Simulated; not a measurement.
Species: CH2NO, charge 0, doublet. CH2NO (SMILES N[C]=O, doublet).
B3LYP-D3(BJ)/def2-TZVP minimum from the program:
```
N
H 1 1.0031
H 1 1.0139 2 118.79
C 1 1.3371 2 120.08 3 180.00
O 4 1.1917 1 130.06 2 -180.00
```
Charge 0, spin multiplicity 2.

Atomisation energy term by term, kcal/mol (programs: the program). Radicals and triplets start from unrestricted determinants; spin-orbit coupling is neglected. Correlated methods leave the cores frozen. Rows without X2C or -DK are non-relativistic. CBS(X,Y): correlation extrapolated as X^-3, Hartree-Fock from the larger set (Q,5: extrapolated as (X+1)exp(-9√X)). A bracket is a step between two methods taken in the basis named. '+ core + X2C': CCSD(T) terms for core correlation (cc-pwCVTZ) and scalar relativity (cc-pVTZ-DK). For partners of very few electrons the exact lower level stands in for a higher one.

| term | basis | kcal/mol |
|---|---|---|
| Hartree-Fock | CBS(cc-pVQZ,cc-pV5Z) | 298.17 |
| CCSD correlation | CBS(cc-pVQZ,cc-pV5Z) | 154.37 |
| (T) | CBS(cc-pVQZ,cc-pV5Z) | 13.02 |
| CCSDT(Q) - CCSD(T) | cc-pVDZ | 1.06 |
| core correlation | cc-pwCVTZ | 2.09 |
| scalar relativity | X2C, cc-pVTZ-DK | -0.60 |
| minus zero-point energy | B3LYP-D3(BJ)/def2-TZVP, harmonic | -20.63 |
| sum: D0 |  | 447.5 |
